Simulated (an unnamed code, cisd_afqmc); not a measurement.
Species: P, charge 0, quartet.

Property: electron affinity (P- (triplet) against P (quartet)), in eV. UHF or UKS for unpaired electrons; spin-orbit terms are left out. Cores are frozen in correlated methods. Rows without X2C or -DK are non-relativistic. The Monte Carlo rows (phaseless AFQMC, CISD trial, step 0.005/hartree) carry one-sigma bars that omit the constraint's bias. Outlying blocks are dropped, and bars are widened where a walk drifts. Over all cases where full CI ran beside it in this data, AFQMC minus full CI had a median of +0.1 mEh and passed +0.4 mEh in a tenth of the cases. CBS(X,Y): correlation extrapolated as X^-3, Hartree-Fock from the larger set. A bracket is a step between two methods taken in the basis named. Functionals run without relativity, which enters their misses. Double hybrids freeze cores in their MP2 part. '+ core + X2C': CCSD(T) terms for core correlation (cc-pwCVTZ, 1s frozen past Ne) and scalar relativity (cc-pVTZ-DK). Full CI freezes restricted core orbitals, also for open shells; the composite that ends in it estimates full CI at the basis-set limit. def2-TZVPD holds few diffuse functions, which lowers the functionals' binding of the extra electron.

Measured: 0.75 eV (pymatgen's periodic table).

| level | program | electron affinity (eV) | error against that value |
|---|---|---|---|
| PBE/def2-TZVPD | unnamed code | 0.48 | -0.27 |
| r2SCAN/def2-TZVPD | unnamed code | 0.46 | -0.29 |
| PBE0/def2-TZVPD | unnamed code | 0.46 | -0.29 |
| wB97X-V/def2-TZVPD | unnamed code | 0.55 | -0.20 |
| B2GP-PLYP/def2-TZVPD | unnamed code | 0.33 | -0.42 |
| MP2/aug-cc-pV(D+d)Z | unnamed code | 0.27 | -0.48 |
| MP2/aug-cc-pV(Q+d)Z | unnamed code | 0.54 | -0.21 |
| MP2/CBS(aug-cc-pV(T+d)Z,aug-cc-pV(Q+d)Z) | unnamed code | 0.60 | -0.15 |
| CCSD/aug-cc-pV(D+d)Z | unnamed code | 0.30 | -0.45 |
| CCSD(T)/aug-cc-pV(D+d)Z | unnamed code | 0.36 | -0.39 |
| CCSD(T)/aug-cc-pV(Q+d)Z | unnamed code | 0.69 | -0.06 |
| CCSDT(Q)/aug-cc-pV(Q+d)Z | unnamed code | 0.70 | -0.05 |
| AFQMC/CISD/aug-cc-pV(T+d)Z | cisd_afqmc | 0.62 ± 0.01 | -0.13 |
| CCSD(T)/CBS(aug-cc-pV(T+d)Z,aug-cc-pV(Q+d)Z) + [CCSDTQ - CCSD(T)]/aug-cc-pV(T+d)Z + core + X2C | unnamed code | 0.75 | 0.00 |
| CCSD(T)/CBS(aug-cc-pV(T+d)Z,aug-cc-pV(Q+d)Z) + [CCSDT(Q) - CCSD(T)]/aug-cc-pV(Q+d)Z + [FCI - CCSDT(Q)]/aug-cc-pV(T+d)Z + core + X2C | unnamed code | 0.75 | 0.00 |

The unnamed code is an electronic-structure program.
